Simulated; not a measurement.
Related cells compared by their volume per atom.

Cell A: C (Pm-3n), 46 atoms in the cell; this is a structure built by hand that this text hasn't matched to a measured one, k-point mesh 5×5×5 on the run's own vectors.
```
C
1.0
    6.69746     0.00000     0.00000
    0.00000     6.69746     0.00000
    0.00000     0.00000     6.69746
C
46
Cartesian
  1.67437   0.00000   3.34873
  5.02310   0.00000   3.34873
  3.34873   1.67437   0.00000
  3.34873   5.02310   0.00000
  0.00000   3.34873   1.67437
  0.00000   3.34873   5.02310
  1.23564   1.23564   1.23564
  5.46183   5.46183   1.23564
  5.46183   1.23564   5.46183
  1.23564   5.46183   5.46183
  4.58437   4.58437   2.11310
  2.11310   2.11310   2.11310
  4.58437   2.11310   4.58437
  2.11310   4.58437   4.58437
  5.46183   5.46183   5.46183
  1.23564   1.23564   5.46183
  1.23564   5.46183   1.23564
  5.46183   1.23564   1.23564
  2.11310   2.11310   4.58437
  4.58437   4.58437   4.58437
  2.11310   4.58437   2.11310
  4.58437   2.11310   2.11310
  0.00000   2.04657   0.79541
  0.00000   4.65089   0.79541
  0.00000   2.04657   5.90205
  0.00000   4.65089   5.90205
  0.79541   0.00000   2.04657
  0.79541   0.00000   4.65089
  5.90205   0.00000   2.04657
  5.90205   0.00000   4.65089
  2.04657   0.79541   0.00000
  4.65089   0.79541   0.00000
  2.04657   5.90205   0.00000
  4.65089   5.90205   0.00000
  5.39531   3.34873   2.55332
  1.30216   3.34873   2.55332
  5.39531   3.34873   4.14415
  1.30216   3.34873   4.14415
  3.34873   4.14415   1.30216
  3.34873   4.14415   5.39531
  3.34873   2.55332   1.30216
  3.34873   2.55332   5.39531
  4.14415   5.39531   3.34873
  4.14415   1.30216   3.34873
  2.55332   5.39531   3.34873
  2.55332   1.30216   3.34873
```

Cell B: C (hypothetical type-II clathrate framework, Fd-3m, not diamond), 34 atoms in the cell, k-point mesh 6×6×6 on the run's own vectors.
```
C
1.0
    0.00000     4.82005     4.82005
    4.82005     0.00000     4.82005
    4.82005     4.82005     0.00000
C
34
Direct
  0.50000   0.50000   0.50000
  0.75000   0.75000   0.75000
  0.40854   0.40854   0.77438
  0.84146   0.84146   0.47562
  0.40854   0.40854   0.40854
  0.84146   0.47562   0.84146
  0.77438   0.40854   0.40854
  0.84146   0.84146   0.84146
  0.40854   0.77438   0.40854
  0.47562   0.84146   0.84146
  0.62883   0.86135   0.25491
  0.25491   0.62883   0.25491
  0.86135   0.25491   0.25491
  0.38865   0.62117   0.99509
  0.62117   0.99509   0.99509
  0.99509   0.38865   0.99509
  0.25491   0.25491   0.86135
  0.86135   0.25491   0.62883
  0.62883   0.25491   0.25491
  0.62117   0.38865   0.99509
  0.99509   0.62117   0.38865
  0.38865   0.99509   0.62117
  0.86135   0.62883   0.25491
  0.62883   0.25491   0.86135
  0.25491   0.86135   0.62883
  0.99509   0.99509   0.38865
  0.99509   0.38865   0.62117
  0.99509   0.62117   0.99509
  0.25491   0.25491   0.62883
  0.25491   0.86135   0.25491
  0.25491   0.62883   0.86135
  0.99509   0.99509   0.62117
  0.38865   0.99509   0.99509
  0.62117   0.99509   0.38865
```

Plane-wave PAW calculations with the program, its default PAW set. Each column's cells are at rest at that level. The structures are the rest points that the relaxations reached, not proven lowest. Larger cells are relaxed from a start prepared with the learned potential CHGNet, on a coarser mesh till forces fall under 0.03 eV/Å, which some starts already meet. The meshes named are those of the closing points.

Values (Å³):

```tsv
cell	PBE	r2SCAN (own geometry)
A	6.53	6.47
B	6.59	6.53
```

With PBE the value of B exceeds that of A by 0.06 Å³. With r2SCAN (own geometry) the value of B exceeds that of A by 0.06 Å³.
